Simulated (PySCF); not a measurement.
1-pentyne (C(#C)CCC, C5H8)

Geometry (Å), atoms numbered from 1 in this order:
```xyz
13

C     2.9690    0.1175   -0.4322
C     1.7979   -0.1367   -0.5063
C     0.3749   -0.4179   -0.5715
C    -0.4427    0.3741    0.4492
C    -1.9219    0.0458    0.3698
H     4.0088    0.3350   -0.3740
H     0.0117   -0.1978   -1.5818
H     0.2141   -1.4912   -0.4171
H    -0.0591    0.1606    1.4507
H    -0.2807    1.4422    0.2787
H    -2.1082   -1.0052    0.6073
H    -2.4998    0.6516    1.0704
H    -2.3154    0.2323   -0.6334
```

Level of theory: quadratic response CAM-B3LYP/def2-TZVPD first hyperpolarisability, Taylor convention, gas phase in PySCF. Geometry: PBE0-D3(BJ)/def2-TZVP.

(1) Give β for the processes computed.

(2) Which lowest excitations, dipole and polarisabilities go with it?

Answers

(1) In au, Taylor convention; the vector part is βᵢ = ⅓ Σⱼ (βᵢⱼⱼ + βⱼᵢⱼ + βⱼⱼᵢ); β∥ is 3/5 of the vector part along the dipole, the dipole points from − to +:
```tsv
process	λ (nm)	β vector norm	β∥	β HRS	depolarisation ratio
static β(0;0,0)	∞	73.1	43.8	28.5	6.33
second harmonic β(−2ω;ω,ω)	1907	76.0	45.5	29.6	6.38
Pockels β(−ω;ω,0)	1907	74.1	44.4	–	–
second harmonic β(−2ω;ω,ω)	1064	82.9	49.6	32.1	6.51
Pockels β(−ω;ω,0)	1064	76.2	45.6	–	–
```

(2) S1 6.57 eV (f = 0.000); S2 6.81 eV (f = 0.004); S3 6.83 eV (f = 0.000); dipole 0.88 D; isotropic α 61.0 au static, 61.2 au at 1907 nm, 61.5 au at 1064 nm, 61.6 au at 953.5 nm, 63.1 au at 532 nm.

The PySCF run behind this (13 atoms in its input) took 30 s of wall time on one thread of Arm Neoverse V2, with a peak memory of 0.88 GiB. The host was shared with other jobs, which can slow a run.
